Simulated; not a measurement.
Results of PBEsol (plane waves, PAW) for MgSiN2 (Pna2₁, No. 33).

Numerical settings: plane-wave cutoff 520 eV, 6×6×8 k mesh (along the axes of the cell as run), Fermi–Dirac smearing 0.01 eV, scalar-relativistic PAW data made under PBE.

Cell (relaxed at this level):

```cif
data_Mg4N8Si4
_chemical_formula_sum 'Mg4 Si4 N8'
_space_group_name_H-M_alt 'P 1'
_space_group_IT_number 1
_cell_length_a 5.27628
_cell_length_b 6.47202
_cell_length_c 4.99385
_cell_angle_alpha 90.000
_cell_angle_beta 90.000
_cell_angle_gamma 90.000
loop_
_space_group_symop_operation_xyz
  'x, y, z'
loop_
_atom_site_label
_atom_site_type_symbol
_atom_site_fract_x
_atom_site_fract_y
_atom_site_fract_z
_atom_site_occupancy
Mg1 Mg 0.58404 0.87726 0.98820 1
Mg2 Mg 0.41596 0.12274 0.48820 1
Mg3 Mg 0.91596 0.37726 0.48820 1
Mg4 Mg 0.08404 0.62274 0.98820 1
Si1 Si 0.07020 0.12548 0.99997 1
Si2 Si 0.92980 0.87452 0.49997 1
Si3 Si 0.42980 0.62548 0.49997 1
Si4 Si 0.57020 0.37452 0.99997 1
N1 N 0.60889 0.84451 0.41039 1
N2 N 0.39111 0.15549 0.91039 1
N3 N 0.89111 0.34451 0.91039 1
N4 N 0.10889 0.65549 0.41039 1
N5 N 0.54831 0.40441 0.34747 1
N6 N 0.45169 0.59559 0.84747 1
N7 N 0.95169 0.90441 0.84747 1
N8 N 0.04831 0.09559 0.34747 1
```

### Question
Give the computed band gap.

### Answer

- band gap = 4.03 eV (on the SCF k mesh)

The computed numbers hold no vibrational or temperature effects.
